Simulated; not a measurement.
```yaml
crystal:
  periodic: [false, false, false]
  atoms:
    - {symbol: C, position_ang: [-0.482697, -1.246350, -0.718714]}
    - {symbol: C, position_ang: [-0.110105, -0.114919, -0.121336]}
    - {symbol: C, position_ang: [1.019023, -0.023903, 0.849261]}
    - {symbol: C, position_ang: [-0.903964, 1.090674, -0.484320]}
    - {symbol: O, position_ang: [-1.815742, 1.139941, -1.237424]}
    - {symbol: Cl, position_ang: [-0.369371, 2.585299, 0.340731]}
    - {symbol: H, position_ang: [0.034114, -2.177740, -0.519373]}
    - {symbol: H, position_ang: [-1.310494, -1.258615, -1.416494]}
    - {symbol: H, position_ang: [0.679290, 0.339857, 1.821275]}
    - {symbol: H, position_ang: [1.786353, 0.671350, 0.502300]}
    - {symbol: H, position_ang: [1.473593, -1.005595, 0.984082]}
basis:
  gaussian: {orbitals: STO-3G, final_grid: {core_spheres: 1, valence_spheres: 1, degree: 5}}
hamiltonian: {xc: {name: PBE}}
```

```sh
$ dft run in.yaml --threads 4 --pin off --events-out ev --progress --plain --max-ram 10444MiB
```

Output, abridged:

```
Functional definition: PBE
525 factors; integrals over basis functions are off by at most 3.1e-5 eV
mean field evaluation 1: about -18567.1943 eV, gradient 2.7e1 eV
mean field evaluation 2: about -18557.4431 eV, gradient 7.1e1 eV
mean field evaluation 4: about -18569.2972 eV, gradient 3.3e0 eV
mean field evaluation 8: about -18536.8724 eV, gradient 2.0e1 eV
mean field evaluation 16: about -18538.1638 eV, gradient 1.7e-4 eV
mean field -18538.16383296 eV, -681.2649552424 hartree, gradient 2.5e-5 eV, S^2 0.000000; 0 other end points of the search recorded, 0 dependent functions left out
reference -18538.16383406 eV, -681.2649552831 hartree; 27, 27 occupied and 12, 12 virtual orbitals, 525 factors
Total energy: -18538.16383406 eV, -681.2649552831 hartree
```

In this input the integration grid is far too coarse. The run converged. The result belongs to that input, not to the molecule as meant.
